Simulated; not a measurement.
Input:

Input:
```yaml
crystal:
  periodic: [false, false, false]
  atoms:
    - {symbol: C, position_ang: [-0.62771000, 0.13746760, -0.11720572]}
    - {symbol: C, position_ang: [0.57033210, -0.02366363, 0.31751486]}
    - {symbol: H, position_ang: [-1.11372761, -0.16846940, -1.06751401]}
    - {symbol: H, position_ang: [1.45799498, -0.51435441, -0.13434084]}
basis:
  gaussian:
    orbitals: 6-31G*
hamiltonian:
  xc: {name: PBE0}
total_charge: -1
magnetization: {spin_polarized: true, initial_magnetization: 1}
```

Question: What final total energy does it print?

Answer: -77.13403 Eh (PBE0/6-31G*).
